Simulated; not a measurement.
Input file:

```yaml
crystal:
  periodic: [false, false, false]
  atoms:
    - {symbol: As, position_ang: [0.096241, -0.037904, 1.199040]}
    - {symbol: As, position_ang: [-0.068630, 0.039387, -1.199218]}
    - {symbol: H, position_ang: [-1.067673, 1.021950, 1.303166]}
    - {symbol: H, position_ang: [-0.984631, -1.132144, -1.289898]}
basis:
  gaussian: {orbitals: STO-3G}
magnetization: {spin_polarized: false, initial_magnetization: 2}
correlation: {active_space: {window: {electrons: 4, orbitals: 4}, states: [{multiplicity: 3, weights: [1, 1]}], root: 2}}
scf: {lower_state_search: off}
```

```sh
$ dft run in.yaml --threads 1 --pin off --events-out ev --progress --plain --max-ram 2393MiB
```

Question: One thing in this input was set wrong on purpose, beside settings that are merely unusual. What is the gravest fault, and what does the program do?

Answer: Root beyond the states. How the run ends: refused.
```
Error: the active space averages no state 2, counted from zero
```

Cost: the calculation behind this (4 atoms in its input) lasted 0.03 s of wall time on one thread of Intel Xeon Platinum 8488C. The host was shared, and the program was a development build.
